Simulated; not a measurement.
Chalcopyrite AgGaSe₂, treated with BLYP (PAW).

Numerical settings: plane-wave cutoff 520 eV, 8×8×8 k mesh, Fermi–Dirac smearing 0.01 eV, no spin polarisation, scalar-relativistic PAW data made under PBE.

The volume scan:

| V (Å³/atom) | E − E_lowest (meV/atom) |
|---|---|
| 26.396 | 6.25 |
| 26.946 | 1.52 |
| 27.496 | 0.00 |
| 28.046 | 1.33 |
| 28.596 | 5.19 |

### Question
Estimate the bulk modulus and its pressure derivative from these points.

### Answer
V0 = 27.504 Å³/atom, B0 = 41.4 GPa, B′ = 4.9 (fit to the energies at full precision).

Shape and atoms are relaxed at each volume.

Note: the cell is over a tenth larger than the published one: the level's own overestimate first of all, though another phase or state, or a fault of the published cell, is possible; the bulk modulus comes from volumes at which shape and atoms were relaxed.

The computed numbers hold no vibrational or temperature effects.

It cost very roughly 17 core-minutes of CPU time.
